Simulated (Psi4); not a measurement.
**SiNH3Cl (SMILES [NH][SiH2]Cl) at 3 levels**

Aim: a comparison of 3 runs (UHF/def2-SVP, UB97-D3(BJ)/aug-cc-pVDZ, UPBE0-2/def2-TZVP) of SiNH3Cl. Input form: a Python script.

The results are computed with Psi4 1.11.

3 further runs of the same task are left out: 3 set aside as unsound or not needed.

## 1. The structure to begin with

SiNH3Cl: 6 atoms, total charge 0, spin state doublet. As SMILES, `[NH][SiH2]Cl`. Geometry: relaxed at PBE0-D4/def2-TZVP. This is one conformer, not always the lowest.

Bond lengths: N1–Si2 1.739 Å, Si2–Cl3 2.043 Å, N1–H4 1.023 Å, Si2–H5 1.485 Å, Si2–H6 1.485 Å. Angles: N1–Si2–Cl3 109.2°, N1–Si2–H5 110.2°, N1–Si2–H6 110.2°, Cl3–Si2–H5 108.0°, Cl3–Si2–H6 108.0°, Si2–N1–H4 112.4°, H5–Si2–H6 111.2°.

## 2. The energy at UHF/def2-SVP (run 1)

Contents of calc.py:

```python
import psi4

psi4.set_memory(1600000000)
psi4.set_num_threads(1)
psi4.set_output_file('run.log', False)

m = psi4.geometry("""
0 2
N
Si 1 1.739361
Cl 2 2.04282 1 109.19233
H 1 1.023417 2 112.35578 3 -179.99727
H 2 1.48478 1 110.17831 4 -61.55358
H 2 1.484768 5 111.23878 1 -122.48492
symmetry c1
no_reorient
no_com
""")

options = {'basis': 'def2-SVP', 'reference': 'uhf', 'puream': True, 'e_convergence': 1e-09, 'd_convergence': 1e-08, 'scf_type': 'pk', 'maxiter': 200}
psi4.set_options(options)

e = psi4.energy('scf', molecule=m)
print('E =', round(e, 9))
```

Run with:

```sh
$ python calc.py
```

run.log:

```text
[...]
  Running in c1 symmetry.
[...]
  Nuclear repulsion =  140.520305930052530
[...]
  Multiplicity = 2
[...]
  Nalpha       = 21
  Nbeta        = 20
[...]
    Number of basis functions: 65
[...]
   @UHF iter   1:  -804.16899325564907   -5.46229e-01   6.84029e-03 DIIS/ADIIS
[...]
   @UHF iter  15:  -804.36630313381397   -1.36424e-12   3.88544e-09 DIIS
[...]
   @S^2 Observed:                7.576535297E-01
[...]
    Orbital Energies [Eh]
    ---------------------
    Alpha Occupied:
       1A   -104.784002     2A    -68.815504     3A    -15.595825
       4A    -10.548977     5A     -8.023462     6A     -8.020917
       7A     -8.020905     8A     -6.182668     9A     -4.294132
      10A     -4.292699    11A     -4.292359    12A     -1.157316
      13A     -1.091396    14A     -0.725521    15A     -0.621393
      16A     -0.577110    17A     -0.536575    18A     -0.496857
      19A     -0.478604    20A     -0.460706    21A     -0.446802
    Alpha Virtual:
      22A      0.149738    23A      0.176872    24A      0.206953
      25A      0.228570    26A      0.249233    27A      0.323354
[...]
  @UHF Final Energy:  -804.36630313381397
   => Energetics <=
    Nuclear Repulsion Energy =            140.5203059300525297
    One-Electron Energy =               -1391.6048166927225793
    Two-Electron Energy =                 446.7182076288561348
    Total Energy =                       -804.3663031338139717
  UHF NO Occupations:
  HONO-2 :   19  A 1.9992797
  HONO-1 :   20  A 1.9977335
[...]
 Multipole Moments:
 ------------------------------------------------------------------------------------
     Multipole            Electronic (a.u.)      Nuclear  (a.u.)        Total (a.u.)
 ------------------------------------------------------------------------------------
 L = 1.  Multiply by 2.5417464519 to convert [e a0] to [Debye]
 Dipole X            :         -0.0000841            0.0000873            0.0000032
 Dipole Y            :         -4.3430580            5.4594191            1.1163611
 Dipole Z            :          1.5812103           -1.5974250           -0.0162147
 Magnitude           :                                                    1.1164789
[...]
```

On the terminal:

```text
E = -804.366303134
```

Run time: 2.7 s. Hardware: 1 thread of Intel Xeon 6975P-C (Granite Rapids), shared host; peak memory 0.22 GiB.

## 3. Energy and one-electron properties at UB97-D3(BJ)/aug-cc-pVDZ (ZORA, density fitting) (run 2)

Contents of job.py:

```python
import psi4

psi4.set_memory(1600000000)
psi4.set_num_threads(1)
psi4.set_output_file('run.log', False)

molecule = psi4.geometry("""
0 2
N
Si 1 1.739361
Cl 2 2.04282 1 109.19233
H 1 1.023417 2 112.35578 3 -179.99727
H 2 1.48478 1 110.17831 4 -61.55358
H 2 1.484768 5 111.23878 1 -122.48492
""")

psi4.set_options({
    'basis': 'aug-cc-pVDZ',
    'reference': 'uks',
    'scf_type': 'df',
    'relativistic': 'zora',
})

e, wfn = psi4.energy('B97-D3BJ', molecule=molecule, return_wfn=True)
psi4.oeprop(wfn, 'NO_OCCUPATIONS', 'WIBERG_LOWDIN_INDICES', 'MULTIPOLE(3)')
print(f'total energy {e:.8f} hartree = {e * 27.211386:.5f} eV')
```

Run with:

```sh
$ python job.py
```

run.log:

```text
[...]
  Running in c1 symmetry.
[...]
  Nuclear repulsion =  140.520305930052530
[...]
  Multiplicity = 2
[...]
  Nalpha       = 21
  Nbeta        = 20
[...]
    Number of basis functions: 104
[...]
   @DF-UKS iter   1:  -808.49072779204550    4.38656e-01   1.07455e-02 DIIS/ADIIS
[...]
   @DF-UKS iter  11:  -809.32049114608492   -1.73815e-08   4.43386e-07 DIIS
[...]
   @S^2 Observed:                7.552218908E-01
[...]
    Orbital Energies [Eh]
    ---------------------
    Alpha Occupied:
       1A   -101.481132     2A    -65.853798     3A    -14.061519
       4A     -9.306340     5A     -7.083698     6A     -7.076819
       7A     -7.076623     8A     -5.194056     9A     -3.588265
      10A     -3.585817    11A     -3.584701    12A     -0.794720
      13A     -0.763175    14A     -0.500536    15A     -0.411625
      16A     -0.366873    17A     -0.362078    18A     -0.295291
      19A     -0.292301    20A     -0.276732    21A     -0.272544
    Alpha Virtual:
      22A     -0.030778    23A     -0.020501    24A     -0.006428
      25A      0.011533    26A      0.016862    27A      0.037456
[...]
  @DF-UKS Final Energy:  -809.32049114608492
   => Energetics <=
    Nuclear Repulsion Energy =            140.5203059300525297
    One-Electron Energy =               -1395.8787393067009361
    Two-Electron Energy =                 503.2874683497993260
    DFT Exchange-Correlation Energy =     -57.2379786195710381
    Empirical Dispersion Energy =          -0.0115474996647848
    VV10 Nonlocal Energy =                  0.0000000000000000
    Total Energy =                       -809.3204911460849189
[...]
 Multipole Moments:
 ------------------------------------------------------------------------------------
     Multipole            Electronic (a.u.)      Nuclear  (a.u.)        Total (a.u.)
 ------------------------------------------------------------------------------------
 L = 1.  Multiply by 2.5417464519 to convert [e a0] to [Debye]
 Dipole X            :         -0.0000814            0.0000873            0.0000059
 Dipole Y            :         -4.5115101            5.4594191            0.9479091
 Dipole Z            :          1.6493259           -1.5974250            0.0519009
 Magnitude           :                                                    0.9493289
 L = 2.  Multiply by 1.3450342976 to convert [e a0^2] to [Debye ang]
 Quadrupole XX       :        -35.1134866           10.7244991          -24.3889875
 Quadrupole XY       :         -0.0001136            0.0001002           -0.0000134
[...]
```

On the terminal:

```text
total energy -809.32049115 hartree = -22022.73228 eV
```

It took 28 s on 1 thread of Intel Xeon 6975P-C (Granite Rapids), shared host; peak memory 0.86 GiB.

## 4. The energy at UPBE0-2/def2-TZVP (ZORA, density fitting for correlation) (run 3)

Contents of clh3nsi.xyz:

```xyz
6
ClH3NSi
N     -1.120700    -0.619300    -0.515800
Si     0.327700     0.083100     0.143100
Cl     1.532200    -1.405400     0.854900
H     -1.761400     0.086800    -0.887700
H      1.072900     0.808700    -0.916500
H     -0.008600     0.982100     1.275900
```

Contents of clh3nsi.py:

```python
import psi4

psi4.set_memory('1600 MB')
psi4.set_num_threads(1)
psi4.set_output_file('clh3nsi.out', False)

with open('clh3nsi.xyz') as f:
    atoms = ''.join(f.readlines()[2:])
m = psi4.geometry('0 2\n' + atoms + '')

psi4.set_options({
    'basis': 'def2-TZVP',
    'reference': 'uks',
    'scf_type': 'direct',
    'freeze_core': True,
    'relativistic': 'zora',
})

e_tot = psi4.energy('pbe0-2', molecule=m)
print(f'total energy {e_tot:.8f} hartree = {e_tot * 27.211386:.5f} eV')
```

Run with:

```sh
$ python clh3nsi.py
```

clh3nsi.out:

```text
[...]
  Running in c1 symmetry.
[...]
  Nuclear repulsion =  140.520318011058436
[...]
  Multiplicity = 2
[...]
  Nalpha       = 21
  Nbeta        = 20
[...]
    Number of basis functions: 123
[...]
   @DF-UKS iter   1:  -808.20384998198176   -4.40863e-01   4.94732e-03 DIIS/ADIIS
[...]
   @UKS iter  12:  -808.46262804111518   -5.96308e-08   4.61703e-07 DIIS
[...]
   @S^2 Observed:                7.570416324E-01
[...]
    Orbital Energies [Eh]
    ---------------------
    Alpha Occupied:
       1A   -104.767489     2A    -68.485082     3A    -15.295950
       4A    -10.355738     5A     -7.836547     6A     -7.834492
       7A     -7.834473     8A     -5.988956     9A     -4.133270
      10A     -4.132076    11A     -4.131822    12A     -1.101685
      13A     -1.042610    14A     -0.689988    15A     -0.586434
      16A     -0.540088    17A     -0.511460    18A     -0.465976
      19A     -0.451113    20A     -0.436361    21A     -0.423083
    Alpha Virtual:
      22A      0.083528    23A      0.103756    24A      0.140156
      25A      0.147886    26A      0.169266    27A      0.224395
[...]
  @UKS Final Energy:  -808.46262804111518
   => Energetics <=
    Nuclear Repulsion Energy =            140.5203180110584356
    One-Electron Energy =               -1395.9506262971613069
    Two-Electron Energy =                 459.1453690874109839
    DFT Exchange-Correlation Energy =     -12.1776888424231533
    Empirical Dispersion Energy =           0.0000000000000000
    VV10 Nonlocal Energy =                  0.0000000000000000
    Total Energy =                       -808.4626280411151811
[...]
 Multipole Moments:
 ------------------------------------------------------------------------------------
     Multipole            Electronic (a.u.)      Nuclear  (a.u.)        Total (a.u.)
 ------------------------------------------------------------------------------------
 L = 1.  Multiply by 2.5417464519 to convert [e a0] to [Debye]
 Dipole X            :          2.8055306           -3.1561660           -0.3506354
 Dipole Y            :         -3.4150156            4.3344350            0.9194194
 Dipole Z            :          1.6539114           -1.8995543           -0.2456428
 Magnitude           :                                                    1.0142079
[...]
```

Standard output:

```text
total energy -808.71583797 hartree = -22006.27883 eV
```

It took 29 s on 1 thread of Intel Xeon 6975P-C (Granite Rapids), shared host; peak memory 0.81 GiB.

## 5. All runs side by side

```
run                                                      level        task  integrals  energy (Eh)  dipole moment (D)  HOMO energy (eV)  LUMO energy (eV)  wall time
  1                                               UHF/def2-SVP      energy         pk  -804.366303               2.84            -11.87              1.91      2.7 s
  2            UB97-D3(BJ)/aug-cc-pVDZ (ZORA, density fitting)  properties         df  -809.320491               2.41             -6.91             -5.20       28 s
  3  UPBE0-2/def2-TZVP (ZORA, density fitting for correlation)      energy     direct  -808.715838                  –            -11.22             -0.06       29 s
```

## 6. Results

| quantity | value |
| --- | --- |
| run 3: total energy | -808.71584 Eh |
| run 3: HOMO energy (SCF part's orbitals) (highest over α and β) | -11.22 eV |
| run 3: LUMO energy (SCF part's orbitals) (lowest over α and β) | -0.06 eV |
| run 3: ⟨S²⟩ | 0.757 |

In words: Totals of different functionals can't be ranked against each other. Some runs of one species differ in core potentials or relativity; totals across that change don't compare. All runs together took 59 s, the longest 29 s.
